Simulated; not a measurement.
Computed with an electronic-structure code.

A structure relaxed at PBE0-D4/def2-TZVP, charge 0, multiplicity 2:

Cartesian coordinates in Å:
```
C 0.5226 -0.6356 -1.3320
C -0.2349 -0.4019 -0.2970
C 0.0898 0.5827 0.7781
F -0.9688 1.4577 0.9536
H 0.5333 -1.2818 -2.1964
H -1.1703 -0.9545 -0.1643
H 0.9798 1.1619 0.5245
H 0.2486 0.0715 1.7337
```

(1) Give its formula and SMILES.

(2) Summarise the bond lengths by kind.

Results:

(1) C3H4F, `[CH]=CCF`.

(2) 2 × C–C 1.304 to 1.494 Å; 4 × C–H 1.079 to 1.095 Å; 1 × C–F 1.385 Å.

Wall time of a run on this molecule (8 atoms): PBE0-D4/def2-TZVP relaxation, 39 s. It ran on 2 threads of AMD EPYC 7R13. The host was shared, so the time is rough. The program was a development build.
